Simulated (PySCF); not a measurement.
An unknown is described by computed data only.

Formula: C4H5NO.

| Item | Value |
| --- | --- |
| 1H NMR | chemical shifts (computed TMS as zero) by class: 9.81 (1 H), 2.59 (2 H), 2.26 (2 H) ppm [GIAO PBE0/pcSseg-1] |
| Polarisability | 54.2 au [CAM-B3LYP/def2-SVPD] |
| NMR, other nuclei | isotropic shieldings of nuclei other than C and H, by class: -42 (1 N), -361 (1 O) ppm [GIAO PBE0/pcSseg-1] |
| UV, strongest line | among the 10 lowest singlet transitions: S6 at 8.22 eV (151 nm, f = 0.105) [TDDFT CAM-B3LYP/def2-SVPD] |
| UV, first state | lowest singlet excitation: 4.41 eV (281 nm, f = 0.000) [TDDFT CAM-B3LYP/def2-SVPD] |
| Valence photoelectron | vertical ionisation energy: 10.72 eV [ΔSCF CAM-B3LYP/def2-SVPD] |
| Dipole | 3.10 D [CAM-B3LYP/def2-SVPD] |
| 13C NMR | chemical shifts (computed TMS as zero) by class: 201.9 (1 C), 123.7 (1 C), 44.1 (1 C), 10.8 (1 C) ppm [GIAO PBE0/pcSseg-1] |
| Rotational structure | rotational constants A, B, C: 16.154, 1.621, 1.500 GHz [PBE0-D3(BJ)/def2-SVP] |

Gas-phase values; electronic properties from PySCF, density fitting. Levels stand in brackets. Geometry: PBE0-D3(BJ)/def2-SVP, one conformer, isolated molecule. NMR values are class means; diastereotopic atoms form classes of their own.

Q: Propose a structure and show how it fits.

A: Numbering: `[N:1]#[C:2][CH2:3][CH2:4][CH:5]=[O:6]`. Its formula, C4H5NO, gives 3 degrees of unsaturation: 0 rings and 3 π bonds in the structure found. 4 carbons fall into 4 classes; from least to most shielded: aldehyde carbon [C5] (201.9 ppm), nitrile carbon [C2] (123.7 ppm), sp3 carbon next to a carbonyl [C4] (44.1 ppm), sp3 carbon next to a nitrile [C3] (10.8 ppm). Hydrogen classes from least to most shielded: 1 H on an aldehyde carbon, C5 (9.81 ppm), 2 H on an sp3 carbon next to a carbonyl, C4 (2.59 ppm), 2 H on an sp3 carbon next to a nitrile, C3 (2.26 ppm). The other shieldings belong to: -42 ppm, nitrile nitrogen [N1]; -361 ppm, aldehyde oxygen [O6]. The first electron is taken from the HOMO, whose largest Löwdin shares are 0.58 on the aldehyde oxygen, 0.16 on the aldehyde carbon, 0.10 on the sp3 carbon next to a carbonyl and 0.09 on the formyl hydrogen. The optimised geometry has point group Cs and is an asymmetric top. Structure: `N#CCCC=O`. Computed isomers that give other values at the same levels: `Cc1ccno1` (lowest singlet excitation: 6.45 eV (192 nm, f = 0.189)); `O=CNC1C=C1` (lowest singlet excitation: 5.44 eV (228 nm, f = 0.024)); `Nc1ccoc1` (lowest singlet excitation: 5.41 eV (229 nm, f = 0.002)). The assignments are read from this structure; whether some other isomer fits the data as well wasn't checked.

Shape of the structure used: `[N:1]#[C:2][CH2:3][CH2:4][CH:5]=[O:6]`: C2–C3–C4–C5 180°, C3–C4–C5–O6 0°.

Wall-clock times with 11 atoms in the input: PBE0/pcSseg-1 NMR shielding, 10 s; PBE0-D3(BJ)/def2-SVP geometry optimisation, 20 s; TDDFT CAM-B3LYP/def2-SVPD (4 runs), 40 to 63 s each. They ran on one thread (processor not recorded). This isn't a like-for-like benchmark.
